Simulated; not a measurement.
A made-up structure of C2H3OS (charge -1), singlet:

```
7
angstrom
C -0.1222 1.1415 -0.4177
C 0.1711 -0.1173 -0.0107
S -0.8006 -1.2858 0.7876
O 0.1114 0.7460 0.9154
H 0.6262 1.7485 -0.9148
H -1.1015 1.5858 -0.2652
H 1.1720 -0.5156 -0.1891
```

It is relaxed with PBE-D4/def2-SVPD and then PBE0-D4/def2-TZVPD. Atoms count as bonded within 1.22 times the sum of their covalent radii (H–H: 0.88 Å). The end point is not checked to be a true minimum.

**Question.** Does its bonding change? (A judgement: the text doesn't fix the answer.)

**Answer.** By the calculation: No: no bond forms or breaks.

Where it ends: The first stage lowers the energy by 2.73 eV in 8 steps. It ends as C₂H₃OS ([S][CH]1[CH2][O]1), total charge -1:
C1  (-0.116, 1.191, -0.296)
C2  (0.204, -0.167, 0.155)
S3  (-0.982, -1.386, 0.565)
O4  (0.413, 1.015, 1.004)
H5  (0.533, 1.723, -1.000)
H6  (-1.169, 1.466, -0.338)
H7  (1.173, -0.539, -0.186)
(Å)

Labels in which every atom is bracketed show which atoms are joined, not bond orders.

For scale, one of the runs: PBE0-D4/def2-TZVPD relaxation, 187 basis functions, launched by `dft run in.yaml --threads 2 --pin off --events-out ev --progress --plain --max-ram 4352MiB`. The run took about 26 s on 2 CPU threads of an Arm Neoverse V2 (shared host).
